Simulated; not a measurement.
The (115) face of silicon in a growth gas of 10 Torr H2 and 0.05 Torr HCl at 900 K. For the counts of H and Cl on the top face that lie lowest in this gas, and for the bare face, the lowest of the starts tried (cell area 77.7 Å²). G₀ is the top face's excess energy a cell: the slab's energy less bulk crystal, ½ H2 and ½ Cl2 at 0 K for each atom, less the H-closed bottom (half the excess of the slab with H on both faces). Vibrations of the surface, zero-point energies and the entropy of mixing on the surface are left out, and the structures are those that fit small cells.

The numbers are results of PBE (plane waves to 420 eV, PAW), not measurements.

```tsv
structure (named by its start)	H	Cl	G₀ (eV a cell)
2 pairs of surface atoms bonded, no caps	0	0	6.44
2 pairs of surface atoms bonded, one H, on a paired Si atom 1.1 Å lower (ends with 1.0 μB)	1	0	5.60
2 pairs of surface atoms bonded, H on both atoms of one pair (paired Si atom 1.1 Å lower) alone	2	0	4.51
2 pairs of surface atoms bonded, H on all but both atoms of one pair (paired Si atom 1.1 Å lower)	4	0	3.14
2 pairs of surface atoms bonded, H on 5 of 6 dangling bonds, none on a Si atom 0.8 Å lower (ends with 1.0 μB)	5	0	2.28
2 pairs of surface atoms bonded, H on every dangling bond	6	0	1.19
2 pairs of surface atoms bonded, Cl on a paired Si atom 1.1 Å lower, H on the other 5 dangling bonds	5	1	-0.41
```

Gas data: H2 has Θ_rot = 85.35 K, σ = 2, Θ_vib = 5987 K; HCl has Θ_rot = 15.02 K, σ = 1, Θ_vib = 4152 K; ½ H2 + ½ Cl2 → HCl gives -0.913 eV at this level.

Question: Find the chemical potentials of H and Cl in this gas, then the surface energy of each structure. Which one does the gas favour?

Answer: For an ideal gas μ = −kT ln(q_t q_r q_v) with q_t = (2πmkT/h²)^(3/2) kT/p, q_r = T/(σΘ_rot), q_v = 1/(1 − e^(−Θ_vib/T)); kT = 0.0776 eV. H2: q_t = 1.35e8, q_r = 5.27, q_v = 1.001, μ = -1.581 eV, so Δμ(H) = -0.791 eV. HCl: q_t = 2.08e12, q_r = 59.9, q_v = 1.010, μ = -2.518 eV, so Δμ(Cl) = -0.913 + (-2.518) − (-0.791) = -2.640 eV. With γ = (G₀ − n_H Δμ(H) − n_Cl Δμ(Cl))/A and 1 eV/Å² = 16.02 J/m²: 0 H, 0 Cl: 1.33 J/m²; 1 H, 0 Cl: 1.32 J/m²; 2 H, 0 Cl: 1.26 J/m²; 4 H, 0 Cl: 1.30 J/m²; 5 H, 0 Cl: 1.29 J/m²; 6 H, 0 Cl: 1.22 J/m²; 5 H, 1 Cl: 1.28 J/m². Lowest: 2 pairs of surface atoms bonded, H on every dangling bond, by 0.03 J/m².

Loss of hydrogen. Without HCl the H-covered start (6 H) and the lowest bare one cross where Δμ(H) = (G₀(H) − G₀(bare))/n_H = -0.88 eV; at 10 Torr H2 the formula above reaches that value near 980 K. Above it the bare face is lower than the fully H-covered one, but it is not yet the lowest of all: around this crossing the structure with 2 H, on both atoms of one pair, lies below both, so hydrogen leaves in steps. The bare row is the best of small cells; a real clean face may reconstruct on a larger one and lie lower, which would bring the crossing down, and partly covered structures and the entropy of mixing smear the change over a range of temperature.
